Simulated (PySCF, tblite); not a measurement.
# C4H8O: protonation

Aim: compute the protonation of C4H8O (`CCCC=O`).

Programs: tblite 0.8.0 and PySCF 2.14.0, with routines of our own; each step states its level. All values are computed. Atoms count from 0.

### Step 1. The starting structure

13 atoms, charge 0, multiplicity 1; geometry from: start built from the parent or by distance geometry.

### Step 2. Relaxing the molecule with GFN2-xTB

The job: settings as JSON, then the geometry in Å.

```
{"job": {"kind": "relax", "xc": "GFN2-xTB", "basis": "xTB"}, "charge": 0, "multiplicity": 1}
C     -1.297100     0.415300     0.941500
C     -0.637200    -0.610600     0.050700
C      0.908700    -0.594500     0.214600
C      1.471100     0.666400    -0.438200
O      2.235200     1.405900     0.181800
H     -2.411300     0.336600     0.838600
H     -1.057600     0.284200     1.990600
H     -1.014600     1.446100     0.662600
H     -0.908900    -0.467800    -0.972500
H     -0.997000    -1.615600     0.368400
H      1.186400    -0.640700     1.255900
H      1.318900    -1.453700    -0.308100
H      1.194700     0.829500    -1.457100
```

Launch:

```sh
$ OMP_NUM_THREADS=1 python redox_run.py task.json out
```

The driver reads the jobs from task.json and runs them one after another.

The program printed:

```text
step      E/eV     max force
  0    -453.87182    3.442
  1    -453.95111    3.513
  2    -454.00881    0.773
  3    -454.01791    0.197
  4    -454.01956    0.122
  5    -454.02098    0.125
  6    -454.02164    0.083
  7    -454.02243    0.091
  8    -454.02324    0.120
  9    -454.02383    0.079
 10    -454.02415    0.041
 11    -454.02436    0.043
 12    -454.02459    0.068
 13    -454.02482    0.060
 14    -454.02503    0.046
 15    -454.02523    0.041
 16    -454.02545    0.055
 17    -454.02575    0.070
 18    -454.02611    0.052
 19    -454.02648    0.052
 20    -454.02681    0.043
 21    -454.02707    0.054
 22    -454.02727    0.039
 23    -454.02743    0.033
 24    -454.02758    0.031
 25    -454.02773    0.048
 26    -454.02785    0.043
 27    -454.02793    0.024
 28    -454.02801    0.027
 29    -454.02813    0.032
 30    -454.02832    0.054
 31    -454.02857    0.058
 32    -454.02882    0.049
 33    -454.02901    0.045
 34    -454.02915    0.044
 35    -454.02932    0.043
 36    -454.02953    0.046
 37    -454.02969    0.035
 38    -454.02978    0.018
 39    -454.02982    0.014
 40    -454.02984    0.013
 41    -454.02987    0.014
 42    -454.02989    0.014
 43    -454.02992    0.013
 44    -454.02994    0.013
 45    -454.02996    0.014
 46    -454.02999    0.015
 47    -454.03002    0.016
 48    -454.03004    0.016
 49    -454.03006    0.014
 50    -454.03008    0.009
```

Hardware: 1 thread of AMD EPYC 7B13, shared host.

Along the way: (not every step is listed)

| step | energy from step 0 (eV) | largest force (eV/Å) |
| --- | --- | --- |
| 0 | 0.0000 | 3.4416 |
| 1 | -0.0793 | 3.5130 |
| 2 | -0.1370 | 0.7728 |
| 3 | -0.1461 | 0.1967 |
| 4 | -0.1477 | 0.1216 |
| 5 | -0.1492 | 0.1245 |
| 6 | -0.1498 | 0.0830 |
| 7 | -0.1506 | 0.0910 |
| 8 | -0.1514 | 0.1203 |
| 11 | -0.1525 | 0.0434 |
| 14 | -0.1532 | 0.0456 |
| 17 | -0.1539 | 0.0698 |
| 20 | -0.1550 | 0.0426 |
| 23 | -0.1556 | 0.0326 |
| 26 | -0.1560 | 0.0435 |
| 29 | -0.1563 | 0.0320 |
| 32 | -0.1570 | 0.0491 |
| 35 | -0.1575 | 0.0428 |
| 38 | -0.1580 | 0.0180 |
| 41 | -0.1581 | 0.0139 |
| 44 | -0.1581 | 0.0127 |
| 45 | -0.1581 | 0.0139 |
| 46 | -0.1582 | 0.0153 |
| 47 | -0.1582 | 0.0158 |
| 48 | -0.1582 | 0.0156 |
| 49 | -0.1582 | 0.0137 |
| 50 | -0.1583 | 0.0086 |

Close pairs (by a distance rule), those that changed most:

| bond | before (Å) | after (Å) | change (Å) |
| --- | --- | --- | --- |
| C3–H12 | 1.068 | 1.110 | +0.042 |
| C0–H5 | 1.122 | 1.087 | -0.034 |
| C3–O4 | 1.231 | 1.198 | -0.033 |
| C2–C3 | 1.527 | 1.500 | -0.027 |
| C1–C2 | 1.555 | 1.529 | -0.025 |
| C1–H8 | 1.068 | 1.093 | +0.024 |
| C1–H9 | 1.114 | 1.091 | -0.022 |
| C0–H7 | 1.105 | 1.088 | -0.017 |

The end geometry stands in the next job.

### Step 3. Infrared spectrum with GFN2-xTB

The job: settings as JSON, then the geometry in Å.

```
{"job": {"kind": "ir", "xc": "GFN2-xTB", "basis": "xTB"}, "charge": 0, "multiplicity": 1}
C     -1.302721     0.432596     0.911286
C     -0.627118    -0.649885     0.078275
C      0.894681    -0.591608     0.216828
C      1.457085     0.670332    -0.366945
O      2.298924     1.360360     0.133611
H     -2.381599     0.394905     0.781679
H     -1.079168     0.297175     1.966981
H     -0.952968     1.418744     0.613184
H     -0.899516    -0.527274    -0.972601
H     -0.978814    -1.631498     0.400810
H      1.196855    -0.677553     1.261922
H      1.341548    -1.421298    -0.339662
H      1.024034     0.925978    -1.356599
```

The program printed:

```text
mode    cm-1     km/mol
  1      69.2      6.18
  2     124.9      1.99
  3     207.6      1.00
  4     300.4      3.96
  5     398.1      2.53
  6     510.9      9.20
  7     762.3      4.92
  8     816.7     16.40
  9     934.3      3.56
 10     944.9      6.02
 11     984.8     14.53
 12    1081.1      4.57
 13    1115.4     11.18
 14    1138.3     23.88
 15    1183.8     10.61
 16    1246.5      0.57
 17    1303.5      1.34
 18    1341.3      2.46
 19    1387.8     19.90
 20    1418.0      4.37
 21    1439.6      7.39
 22    1491.3      0.26
 23    1500.4      4.12
 24    1504.0      1.78
 25    1795.6    303.49
 26    2738.5    130.73
 27    2950.2     13.18
 28    2971.7     29.16
 29    2989.9     32.31
 30    3001.0     27.63
 31    3035.1     44.40
 32    3040.0     45.44
 33    3044.4     23.07
ZPE 291.718  H(298)-E 310.656  G(298)-E 214.435 kJ/mol  S 322.73 J/(mol K)
```

The strongest bands and the atoms that carry them (share of the mass-weighted mode):

| cm⁻¹ | km/mol | atoms |
| --- | --- | --- |
| 1138 | 23.9 | C2 21 %, H10 19 %, C3 17 %, H8 13 % |
| 1796 | 303.5 | C3 60 %, O4 39 % |
| 2738 | 130.7 | H12 94 % |
| 2972 | 29.2 | H8 72 %, H9 15 % |
| 2990 | 32.3 | H9 76 %, H8 17 % |
| 3001 | 27.6 | H10 90 % |
| 3035 | 44.4 | H7 76 %, H6 14 % |
| 3040 | 45.4 | H6 52 %, H5 30 % |

### Step 4. Optimising the geometry at PBE0-D3(BJ)/def2-SVP

The job, as its differences from that of step 3:

```diff
@@ -1,2 +1,2 @@
-{"job": {"kind": "ir", "xc": "GFN2-xTB", "basis": "xTB"}, "charge": 0, "multiplicity": 1}
+{"job": {"xc": "PBE0", "basis": "def2-SVP", "d3": "d3bj", "grid": 1, "kind": "geom"}, "charge": 0, "multiplicity": 1}
 C     -1.302721     0.432596     0.911286
```

The program printed:

```text
step   0  E = -232.01784778  max force = 0.010107
step   1  E = -232.01908088  max force = 0.001834
step   2  E = -232.01910680  max force = 0.000167
step   3  E = -232.01910958  max force = 0.000366
optimisation converged
```

Wall time 15 s (1 thread of AMD EPYC 7B13, shared host); peak memory 0.46 GiB.

Relaxation path:

| step | energy from step 0 (eV) | largest force component (eV/Å) |
| --- | --- | --- |
| 0 | 0.0000 | 0.5197 |
| 1 | -0.0336 | 0.0943 |
| 2 | -0.0343 | 0.0086 |
| 3 | -0.0343 | 0.0188 |

Close pairs (by a distance rule), those that changed most:

| bond | before (Å) | after (Å) | change (Å) |
| --- | --- | --- | --- |
| C3–H12 | 1.110 | 1.125 | +0.015 |
| C0–H7 | 1.088 | 1.102 | +0.014 |
| C0–H6 | 1.088 | 1.101 | +0.014 |
| C0–H5 | 1.087 | 1.100 | +0.013 |
| C1–H8 | 1.093 | 1.104 | +0.012 |
| C2–H11 | 1.094 | 1.106 | +0.011 |
| C1–H9 | 1.091 | 1.101 | +0.010 |
| C2–H10 | 1.091 | 1.101 | +0.010 |

The end geometry stands in the next job.

| at the end point | value |
| --- | --- |
| point group (found at 0.08 Å tolerance) | C1 |
| rotational constants (GHz, main isotopes) | 10.375, 2.918, 2.544 |
| dipole moment (D) | 2.76 |

### Step 5. Single point (C₄H₈O): PBE0-D3(BJ)/def2-TZVP

Geometry: PBE0-D3(BJ)/def2-SVP.

The job: settings as JSON, then the geometry in Å.

```
{"job": {"kind": "sp", "xc": "PBE0", "basis": "def2-TZVP", "d3": "d3bj", "grid": 2}, "charge": 0, "multiplicity": 1}
C     -1.315284     0.466982     0.922048
C     -0.644914    -0.617171     0.091024
C      0.877675    -0.612290     0.209686
C      1.506065     0.618114    -0.384758
O      2.358728     1.283550     0.137136
H     -2.409961     0.432216     0.817649
H     -1.076579     0.353049     1.991145
H     -0.985592     1.474317     0.620726
H     -0.924196    -0.501781    -0.971222
H     -1.021993    -1.607601     0.390990
H      1.215484    -0.700684     1.254040
H      1.293799    -1.472287    -0.347043
H      1.116133     0.885163    -1.406017
```

The program printed:

```text
coarse grid: 10392 points
cycle   1  E = -232.1594967800  dE =  4.539e-01  |g| = 7.816e-01  |ddm| = 2.478e+00
cycle   2  E = -231.7715264619  dE =  3.880e-01  |g| = 1.619e+00  |ddm| = 3.935e+00
cycle   3  E = -232.2790918150  dE = -5.076e-01  |g| = 1.553e-01  |ddm| = 3.294e+00
cycle   4  E = -232.2841001606  dE = -5.008e-03  |g| = 6.594e-02  |ddm| = 1.449e-01
cycle   5  E = -232.2850986304  dE = -9.985e-04  |g| = 9.826e-03  |ddm| = 5.026e-02
cycle   6  E = -232.2851185293  dE = -1.990e-05  |g| = 3.215e-03  |ddm| = 8.223e-03
cycle   7  E = -232.2851206155  dE = -2.086e-06  |g| = 9.159e-04  |ddm| = 5.500e-03
final grid: 99016 points
cycle   8  E = -232.2757163681  dE = -4.380e-05  |g| = 1.121e-02  |ddm| = 5.255e-02
cycle   9  E = -232.2756553108  dE =  6.106e-05  |g| = 2.113e-02  |ddm| = 2.018e-02
cycle  10  E = -232.2757403188  dE = -8.501e-05  |g| = 2.239e-03  |ddm| = 1.660e-02
cycle  11  E = -232.2757413434  dE = -1.025e-06  |g| = 2.654e-04  |ddm| = 2.348e-03
cycle  12  E = -232.2757413603  dE = -1.685e-08  |g| = 7.261e-05  |ddm| = 2.696e-04
cycle  13  E = -232.2757413615  dE = -1.168e-09  |g| = 2.156e-05  |ddm| = 9.503e-05
converged SCF energy = -232.2757413615
```

Run time: 13 s. Hardware: 1 thread of AMD EPYC 7B13, shared host; peak memory 0.62 GiB.

The fields below are evaluated on a grid from the run's orbitals.

Frontier orbitals at PBE0/def2-TZVP, with the share of their density that lies nearest to each atom:

| orbital | energy (eV) | lies on |
| --- | --- | --- |
| HOMO | -7.35 | O4 62 %; H12 15 %; C2 11 % |
| LUMO | -0.68 | C3 41 %; O4 30 %; H12 10 % |

ELF in a plane through or near 7 of the atoms.

Ten even steps from ' ' (0.00) to '@' (1.00):
```
                                                        
                                                        
                                                        
            ......            ::==--..                  
        ..==++++==::        ++@@@@@@**                  
      ..--**####**==::..    %%@@@@@@%%..                
      ..--**%%%%##++==--    %%@@@@@@%%----==--          
      ..::++****##**++==    ==%%@@@@**##%%@@@@++..      
        ..--++##++**::++..  ..==**::::@@@@@@@@%%::      
          ::==++==::**%%==::--**%%++++@@@@@@@@%%::      
          ..::--==##%%##**##++--%%%%++**%%@@@@++        
                ::++**==##%%--**--**::....--::          
              ..++%%@@%%****++==%%%%++                  
              **@@@@@@@@--::++%%@@@@@@==                
              %%@@@@@@@@..  --%%@@@@@@##..              
              --%%@@@@##    ..##@@@@@@==                
                ..----..      ..++**--                  
                                                        
                                                        
                                                        
```
The map spans 10.1 Å across and 8.4 Å up, centred on the molecule. Atoms in the plane (x, y in Å): C0 (1.4, 0.5), C1 (0.6, -0.6), C3 (-1.7, 0.5), H5 (2.4, 0.5), H7 (1.0, 1.5), H9 (1.1, -1.6), H11 (-1.4, -1.5).

On the surface of density 0.002 e/bohr³ the electrostatic potential runs from -1.62 V near O4 to 1.02 V near H11.

### Step 6. Geometry optimisation with GFN2-xTB

This step treats C₄H₉O+, `CCCC=[OH+]`.

The job: settings as JSON, then the geometry in Å.

```
{"job": {"kind": "relax", "xc": "GFN2-xTB", "basis": "xTB"}, "charge": 1, "multiplicity": 1}
C     -1.299000     0.460900     0.916800
C     -0.655600    -0.608500     0.068000
C      0.895100    -0.619900     0.212900
C      1.503600     0.632700    -0.405400
O      2.355500     1.279700     0.148500
H     -2.421000     0.430500     0.808900
H     -1.076200     0.358900     1.980100
H     -0.974100     1.483300     0.625800
H     -0.915200    -0.508600    -0.972500
H     -1.031400    -1.610300     0.396300
H      1.208600    -0.704700     1.247200
H      1.285300    -1.479000    -0.347200
H      1.105000     0.887500    -1.389400
H      0.808000     1.242300     0.090000
```

The program printed:

```text
step      E/eV     max force
  0    -451.77353    4.067
  1    -452.05513    2.750
  2    -452.19196    1.210
  3    -452.30695    1.584
  4    -452.42061    1.597
  5    -452.49542    0.668
  6    -452.51852    0.557
  7    -452.56043    0.985
  8    -452.59195    1.075
  9    -452.65428    0.621
 10    -452.67096    0.329
 11    -452.68458    0.267
 12    -452.69223    0.263
 13    -452.70242    0.266
 14    -452.71039    0.256
 15    -452.71971    0.325
 16    -452.73008    0.309
 17    -452.74025    0.326
 18    -452.74844    0.220
 19    -452.75335    0.197
 20    -452.75724    0.176
 21    -452.76313    0.242
 22    -452.76948    0.228
 23    -452.77595    0.207
 24    -452.78044    0.174
 25    -452.78459    0.185
 26    -452.78983    0.218
 27    -452.79714    0.326
 28    -452.80906    0.347
 29    -452.82553    0.899
 30    -452.86179    0.773
 31    -452.93235    1.068
 32    -453.00039    0.881
 33    -452.84155    2.782
 34    -453.08913    0.794
 35    -453.12126    0.942
 36    -453.15671    0.401
 37    -453.18885    0.490
 38    -453.21207    0.590
 39    -453.24994    0.527
 40    -453.26940    0.403
 41    -453.29922    0.425
 42    -453.33078    0.409
 43    -453.36430    0.507
 44    -453.38971    0.419
 45    -453.40743    0.325
 46    -453.42337    0.375
 47    -453.44391    0.628
 48    -453.46809    0.880
 49    -453.48912    1.341
 50    -453.52049    0.822
 51    -453.55433    0.522
 52    -453.59531    0.591
 53    -453.62898    0.460
 54    -453.65720    0.742
 55    -453.68005    1.467
 56    -453.72599    0.933
 57    -453.78333    1.425
 58    -453.88480    1.771
 59    -454.06279    2.671
 60    -454.14493    2.508
 61    -454.30561    2.084
 62    -454.48111    3.518
 63    -454.60549    2.253
 64    -454.84785    3.027
 65    -455.06672    0.978
 66    -455.17532    0.651
 67    -455.25171    0.913
 68    -455.28666    0.537
 69    -455.30313    0.414
 70    -455.31241    0.350
 71    -455.32977    0.244
 72    -455.33805    0.251
 73    -455.34741    0.252
 74    -455.35265    0.227
 75    -455.35697    0.150
 76    -455.35971    0.111
 77    -455.36078    0.074
 78    -455.36128    0.065
 79    -455.36182    0.053
 80    -455.36253    0.059
 81    -455.36328    0.069
 82    -455.36387    0.063
 83    -455.36427    0.053
 84    -455.36464    0.052
 85    -455.36504    0.058
 86    -455.36548    0.060
 87    -455.36591    0.051
 88    -455.36634    0.063
 89    -455.36684    0.082
 90    -455.36761    0.102
 91    -455.36900    0.127
 92    -455.37151    0.175
 93    -455.37548    0.236
 94    -455.38293    0.317
 95    -455.39580    0.301
 96    -455.40792    0.379
 97    -455.34777    1.462
 98    -455.42154    0.473
 99    -455.42136    0.366
100    -455.43177    0.201
101    -455.43557    0.218
102    -455.44027    0.190
103    -455.44418    0.144
104    -455.44583    0.129
105    -455.44809    0.092
106    -455.44915    0.084
107    -455.44977    0.071
108    -455.45023    0.050
109    -455.45067    0.039
110    -455.45092    0.038
111    -455.45104    0.041
112    -455.45116    0.026
113    -455.45127    0.019
114    -455.45133    0.020
115    -455.45137    0.021
116    -455.45140    0.022
117    -455.45144    0.019
118    -455.45146    0.016
119    -455.45147    0.011
120    -455.45148    0.010
```

Step by step: (not every step is listed)

| step | energy from step 0 (eV) | largest force (eV/Å) |
| --- | --- | --- |
| 0 | 0.0000 | 4.0668 |
| 1 | -0.2816 | 2.7498 |
| 2 | -0.4184 | 1.2104 |
| 3 | -0.5334 | 1.5842 |
| 4 | -0.6471 | 1.5969 |
| 5 | -0.7219 | 0.6684 |
| 6 | -0.7450 | 0.5568 |
| 7 | -0.7869 | 0.9855 |
| 8 | -0.8184 | 1.0747 |
| 18 | -0.9749 | 0.2196 |
| 28 | -1.0355 | 0.3472 |
| 38 | -1.4385 | 0.5903 |
| 48 | -1.6946 | 0.8796 |
| 58 | -2.1113 | 1.7712 |
| 68 | -3.5131 | 0.5375 |
| 78 | -3.5878 | 0.0646 |
| 88 | -3.5928 | 0.0626 |
| 98 | -3.6480 | 0.4733 |
| 108 | -3.6767 | 0.0498 |
| 115 | -3.6778 | 0.0213 |
| 116 | -3.6779 | 0.0225 |
| 117 | -3.6779 | 0.0191 |
| 118 | -3.6779 | 0.0164 |
| 119 | -3.6779 | 0.0111 |
| 120 | -3.6780 | 0.0102 |

Distances of close pairs at the start and the end, largest changes first:

| bond | before (Å) | after (Å) | change (Å) |
| --- | --- | --- | --- |
| C3–H13 | 1.049 | 1.917 | +0.868 |
| O4–H13 | 1.549 | 0.983 | -0.566 |
| C2–C3 | 1.524 | 1.436 | -0.087 |
| C3–O4 | 1.205 | 1.257 | +0.052 |
| C0–H5 | 1.128 | 1.088 | -0.039 |
| C1–H9 | 1.119 | 1.090 | -0.029 |
| C1–C2 | 1.557 | 1.584 | +0.026 |
| C0–H7 | 1.112 | 1.089 | -0.023 |

The final coordinates are the input of the step that follows.

### Step 7. Harmonic vibrations with GFN2-xTB

The job: settings as JSON, then the geometry in Å.

```
{"job": {"kind": "ir", "xc": "GFN2-xTB", "basis": "xTB"}, "charge": 1, "multiplicity": 1}
C     -1.297365     0.447950     0.897227
C     -0.650236    -0.590858     0.004127
C      0.919214    -0.686626     0.194985
C      1.357293     0.470878    -0.533907
O      1.530980     1.622675    -0.061655
H     -2.377813     0.358626     0.802427
H     -1.048002     0.286074     1.943429
H     -1.040089     1.467571     0.616089
H     -0.897081    -0.412216    -1.043078
H     -1.019909    -1.583262     0.264117
H      1.146781    -0.664652     1.261144
H      1.253870    -1.618073    -0.256687
H      1.439639     0.424544    -1.622497
H      1.471303     1.722207     0.914217
```

The program printed:

```text
mode    cm-1     km/mol
  1      80.4     12.07
  2     100.4      1.28
  3     239.0      4.81
  4     279.6      3.51
  5     363.4      5.32
  6     471.3      6.27
  7     726.4     54.68
  8     785.9     37.29
  9     857.5     50.81
 10     913.9     13.89
 11     976.5    102.78
 12     991.7     60.29
 13    1029.0     59.43
 14    1049.4     26.82
 15    1086.7    137.73
 16    1149.9      8.74
 17    1202.0     51.46
 18    1211.1     40.16
 19    1230.8      3.84
 20    1276.0     35.63
 21    1296.2      3.77
 22    1419.4     22.01
 23    1430.2     42.74
 24    1443.4      9.21
 25    1475.9      1.92
 26    1486.4     18.44
 27    1557.4    515.27
 28    2972.4     27.70
 29    2992.3      4.15
 30    3004.6      4.31
 31    3010.0      2.37
 32    3029.4     18.14
 33    3033.6      3.38
 34    3046.6     12.52
 35    3050.9      7.28
 36    3235.2    100.33
ZPE 320.032  H(298)-E 339.509  G(298)-E 242.540 kJ/mol  S 325.23 J/(mol K)
```

Which atoms move in the most intense modes:

| cm⁻¹ | km/mol | atoms |
| --- | --- | --- |
| 726 | 54.7 | H13 37 %, C3 26 %, O4 11 % |
| 976 | 102.8 | H12 54 %, H13 25 %, C3 11 % |
| 992 | 60.3 | H8 17 %, C2 13 %, H9 13 % |
| 1029 | 59.4 | C1 24 %, H5 22 %, C0 19 % |
| 1087 | 137.7 | H13 27 %, O4 16 %, H11 12 %, C2 12 % |
| 1202 | 51.5 | H11 22 %, C2 13 %, H12 10 %, H10 10 % |
| 1557 | 515.3 | C3 60 %, O4 24 % |
| 3235 | 100.3 | H13 94 % |

### Step 8. Relaxing the molecule at PBE0-D3(BJ)/def2-SVP

This step treats C4H9O+, `CCCC=[OH+]`.

The job, as its differences from that of step 7:

```diff
@@ -1,2 +1,2 @@
-{"job": {"kind": "ir", "xc": "GFN2-xTB", "basis": "xTB"}, "charge": 1, "multiplicity": 1}
+{"job": {"xc": "PBE0", "basis": "def2-SVP", "d3": "d3bj", "grid": 1, "kind": "geom"}, "charge": 1, "multiplicity": 1}
 C     -1.297365     0.447950     0.897227
```

The program printed:

```text
step   0  E = -232.33347099  max force = 0.009938
step   1  E = -232.33555610  max force = 0.003683
step   2  E = -232.33579538  max force = 0.001592
step   3  E = -232.33588561  max force = 0.001414
step   4  E = -232.33591332  max force = 0.000789
step   5  E = -232.33589691  max force = 0.000901
step   6  E = -232.33593050  max force = 0.000481
step   7  E = -232.33593881  max force = 0.000207
optimisation converged
```

Run time: 33 s. Hardware: 1 thread of AMD EPYC 7B13, shared host; peak memory 0.49 GiB.

Step by step:

| step | energy from step 0 (eV) | largest force component (eV/Å) |
| --- | --- | --- |
| 0 | 0.0000 | 0.5110 |
| 1 | -0.0567 | 0.1894 |
| 2 | -0.0632 | 0.0819 |
| 3 | -0.0657 | 0.0727 |
| 4 | -0.0665 | 0.0406 |
| 5 | -0.0660 | 0.0463 |
| 6 | -0.0669 | 0.0247 |
| 7 | -0.0672 | 0.0106 |

Close pairs (by a distance rule), those that changed most:

| bond | before (Å) | after (Å) | change (Å) |
| --- | --- | --- | --- |
| C2–H11 | 1.088 | 1.105 | +0.017 |
| C1–C2 | 1.584 | 1.567 | -0.017 |
| C0–H7 | 1.089 | 1.102 | +0.014 |
| C0–H6 | 1.088 | 1.101 | +0.014 |
| C2–H10 | 1.090 | 1.102 | +0.012 |
| C0–H5 | 1.088 | 1.099 | +0.011 |
| C1–H8 | 1.091 | 1.102 | +0.011 |
| C1–H9 | 1.090 | 1.100 | +0.010 |

The end geometry stands in the next job.

| at the end point | value |
| --- | --- |
| point group (found at 0.08 Å tolerance) | C1 |
| rotational constants (GHz, main isotopes) | 8.697, 3.222, 2.658 |

[end of part 1 of 4]
